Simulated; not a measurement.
Molecular dynamics of CH$_{6}$BF

input.yaml

```yaml
crystal:
  periodic: [false, false, false]
  atoms:
    - { symbol: B, position_ang: [-0.765446, 0.011792, -0.443869] }
    - { symbol: C, position_ang: [0.675223, -0.325017, 0.410867] }
    - { symbol: H, position_ang: [-1.731193, -0.261566, 0.224403] }
    - { symbol: H, position_ang: [-0.676598, -0.341856, -1.593378] }
    - { symbol: H, position_ang: [0.212284, 0.969692, 0.071288] }
    - { symbol: F, position_ang: [-0.57352, 1.636596, -0.408661] }
    - { symbol: H, position_ang: [1.65588, -0.160959, -0.062573] }
    - { symbol: H, position_ang: [0.727806, -0.12337, 1.491335] }
    - { symbol: H, position_ang: [0.475366, -1.405215, 0.310589] }
magnetization:
  spin_polarized: true
basis:
  gaussian: { orbitals: def2-SVP }
hamiltonian:
  xc: pbe0
  dispersion: d4
md:
  timestep: 0.5
  n_steps: 200
  ensemble: nve
  temperature: 300.0
  initial_velocities: maxwell_boltzmann
  seed: 11988
```

Launched with:

```bash
$ dft run input.yaml --threads 2 --pin off --max-ram 3072MiB --backend cpu --events-out ev --progress --plain --runs-dir out
```

It starts at the highest image of a converged band, a first-order saddle point between two minima.

Output, in part (step lines, the closing report, with atoms numbered from 0):

```
md step     0: t =     0.00 fs  T =   300.0 K  F+E_penalty+E_count = -4518.45671536 eV  E_kin = 0.271446 eV  conserved = -4518.18526936 eV  (26 SCF iters)
md step     1: t =     0.50 fs  T =   293.6 K  F+E_penalty+E_count = -4518.45081332 eV  E_kin = 0.265642 eV  conserved = -4518.18517161 eV  (29 SCF iters)
md step     2: t =     1.00 fs  T =   275.5 K  F+E_penalty+E_count = -4518.43420849 eV  E_kin = 0.249293 eV  conserved = -4518.18491555 eV  (29 SCF iters)
md step     3: t =     1.50 fs  T =   250.1 K  F+E_penalty+E_count = -4518.41089292 eV  E_kin = 0.226307 eV  conserved = -4518.18458575 eV  (29 SCF iters)
md step     4: t =     2.00 fs  T =   223.0 K  F+E_penalty+E_count = -4518.38602258 eV  E_kin = 0.201736 eV  conserved = -4518.18428614 eV  (30 SCF iters)
md step     5: t =     2.50 fs  T =   199.1 K  F+E_penalty+E_count = -4518.36429610 eV  E_kin = 0.180191 eV  conserved = -4518.18410518 eV  (30 SCF iters)
md step     6: t =     3.00 fs  T =   181.8 K  F+E_penalty+E_count = -4518.34857333 eV  E_kin = 0.164488 eV  conserved = -4518.18408540 eV  (25 SCF iters)
md step     7: t =     3.50 fs  T =   171.3 K  F+E_penalty+E_count = -4518.33920325 eV  E_kin = 0.154992 eV  conserved = -4518.18421162 eV  (25 SCF iters)
[... lines left out ...]
Total energy: -4520.23445591 eV, -166.1155523298 hartree
Atom 0 at    -1.976789     0.964271    -1.360821 Å, force     0.304322     0.426232     0.205597 eV/Å
Atom 1 at     2.619725    -1.517793     1.648083 Å, force     1.491981     0.559417     1.746346 eV/Å
Atom 2 at    -2.404096     0.126605    -0.592831 Å, force     0.015704     0.081404    -0.131102 eV/Å
Atom 3 at    -2.007290     0.914341    -2.568967 Å, force    -0.088552    -0.119006     0.025158 eV/Å
Atom 4 at     3.674511    -1.907386     1.678135 Å, force    -0.928090     0.049050    -0.256962 eV/Å
Atom 5 at    -1.401838     2.040382    -0.837447 Å, force    -0.229378    -0.389501    -0.098345 eV/Å
Atom 6 at     2.103578    -1.688874     0.738542 Å, force    -0.428828    -0.224639    -1.324967 eV/Å
Atom 7 at     2.043820    -1.936747     2.473808 Å, force    -0.078222    -0.409284     0.184537 eV/Å
Atom 8 at     2.685483    -0.443470     1.885890 Å, force    -0.058938     0.026328    -0.350263 eV/Å
Dipole moment:    -0.066280    -0.101731    -0.038789 e Å
```

The steps, from the saved trajectory:

```json
{"time (fs)": "0.0", "T (K)": "300", "potential energy less start (eV)": "0.000", "conserved less start (meV/atom)": "0.00"}
{"time (fs)": "3.0", "T (K)": "182", "potential energy less start (eV)": "0.108", "conserved less start (meV/atom)": "0.13"}
{"time (fs)": "6.0", "T (K)": "124", "potential energy less start (eV)": "0.159", "conserved less start (meV/atom)": "0.06"}
{"time (fs)": "9.0", "T (K)": "79", "potential energy less start (eV)": "0.202", "conserved less start (meV/atom)": "0.13"}
{"time (fs)": "12.0", "T (K)": "169", "potential energy less start (eV)": "0.119", "conserved less start (meV/atom)": "0.09"}
{"time (fs)": "15.0", "T (K)": "292", "potential energy less start (eV)": "0.008", "conserved less start (meV/atom)": "0.07"}
{"time (fs)": "18.0", "T (K)": "390", "potential energy less start (eV)": "-0.081", "conserved less start (meV/atom)": "0.10"}
{"time (fs)": "21.0", "T (K)": "581", "potential energy less start (eV)": "-0.254", "conserved less start (meV/atom)": "0.07"}
{"time (fs)": "24.0", "T (K)": "890", "potential energy less start (eV)": "-0.533", "conserved less start (meV/atom)": "0.05"}
{"time (fs)": "27.0", "T (K)": "1152", "potential energy less start (eV)": "-0.770", "conserved less start (meV/atom)": "0.07"}
{"time (fs)": "30.0", "T (K)": "1421", "potential energy less start (eV)": "-1.014", "conserved less start (meV/atom)": "-0.02"}
{"time (fs)": "33.0", "T (K)": "1646", "potential energy less start (eV)": "-1.218", "conserved less start (meV/atom)": "-0.01"}
{"time (fs)": "36.0", "T (K)": "1860", "potential energy less start (eV)": "-1.411", "conserved less start (meV/atom)": "0.03"}
{"time (fs)": "39.0", "T (K)": "2054", "potential energy less start (eV)": "-1.587", "conserved less start (meV/atom)": "0.02"}
{"time (fs)": "42.0", "T (K)": "2178", "potential energy less start (eV)": "-1.699", "conserved less start (meV/atom)": "0.03"}
{"time (fs)": "45.0", "T (K)": "2174", "potential energy less start (eV)": "-1.695", "conserved less start (meV/atom)": "0.07"}
{"time (fs)": "48.0", "T (K)": "2137", "potential energy less start (eV)": "-1.661", "conserved less start (meV/atom)": "0.06"}
{"time (fs)": "51.0", "T (K)": "2134", "potential energy less start (eV)": "-1.659", "conserved less start (meV/atom)": "0.06"}
{"time (fs)": "54.0", "T (K)": "2216", "potential energy less start (eV)": "-1.733", "conserved less start (meV/atom)": "0.02"}
{"time (fs)": "57.0", "T (K)": "2234", "potential energy less start (eV)": "-1.750", "conserved less start (meV/atom)": "0.00"}
{"time (fs)": "60.0", "T (K)": "2148", "potential energy less start (eV)": "-1.672", "conserved less start (meV/atom)": "0.08"}
{"time (fs)": "63.0", "T (K)": "2171", "potential energy less start (eV)": "-1.693", "conserved less start (meV/atom)": "0.03"}
{"time (fs)": "66.0", "T (K)": "2153", "potential energy less start (eV)": "-1.676", "conserved less start (meV/atom)": "0.10"}
{"time (fs)": "69.0", "T (K)": "2176", "potential energy less start (eV)": "-1.697", "conserved less start (meV/atom)": "0.03"}
{"time (fs)": "72.0", "T (K)": "2149", "potential energy less start (eV)": "-1.672", "conserved less start (meV/atom)": "0.07"}
{"time (fs)": "75.0", "T (K)": "2193", "potential energy less start (eV)": "-1.713", "conserved less start (meV/atom)": "0.00"}
{"time (fs)": "78.0", "T (K)": "2148", "potential energy less start (eV)": "-1.672", "conserved less start (meV/atom)": "0.01"}
{"time (fs)": "81.0", "T (K)": "2085", "potential energy less start (eV)": "-1.614", "conserved less start (meV/atom)": "0.09"}
{"time (fs)": "84.0", "T (K)": "2179", "potential energy less start (eV)": "-1.700", "conserved less start (meV/atom)": "0.03"}
{"time (fs)": "87.0", "T (K)": "2204", "potential energy less start (eV)": "-1.722", "conserved less start (meV/atom)": "0.09"}
{"time (fs)": "90.0", "T (K)": "2174", "potential energy less start (eV)": "-1.696", "conserved less start (meV/atom)": "0.00"}
{"time (fs)": "93.0", "T (K)": "2017", "potential energy less start (eV)": "-1.552", "conserved less start (meV/atom)": "0.13"}
{"time (fs)": "96.0", "T (K)": "2123", "potential energy less start (eV)": "-1.649", "conserved less start (meV/atom)": "0.01"}
{"time (fs)": "99.0", "T (K)": "2233", "potential energy less start (eV)": "-1.749", "conserved less start (meV/atom)": "0.01"}
```

All steps were run. The conserved energy stayed within 0.17 meV per atom of its start (net change -0.036 meV per atom), so the integration is sound. The kinetic energy rose, since the run started high on the potential surface and went downhill. It ends in pieces (BFH2 + CH4), so much of that is their flight and rotation, not heat. A run of 0.1 ps of so small a system gives no equilibrium averages. The orbitals stay closed-shell, which can raise the energy where a bond breaks towards radicals; this wasn't checked here.

Between its relaxed ends the band would form B1–F6, C2–H5 and break B1–C2, H5–F6. These pairs go: B1–F6 1.64 → 1.33 Å, C2–H5 1.42 → 1.12 Å, B1–C2 1.71 → 6.03 Å, H5–F6 1.14 → 6.91 Å. In the last frame they stand as after the step (other bonds may differ from the relaxed reactants and products). It ends as BFH2 + CH4. Pairs count as bonded within 1.25 times the sum of covalent radii (0.12 Å more for H–H).

Last frame:

```xyz
9
Properties=species:S:1:pos:R:3
B -1.977 0.964 -1.361
C 2.620 -1.518 1.648
H -2.404 0.127 -0.593
H -2.007 0.914 -2.569
H 3.675 -1.907 1.678
F -1.402 2.040 -0.837
H 2.104 -1.689 0.739
H 2.044 -1.937 2.474
H 2.686 -0.444 1.886
```

Run time: 4.2 min on 2 threads of Arm Neoverse V2, with other jobs on the host, peak memory 0.16 GiB.
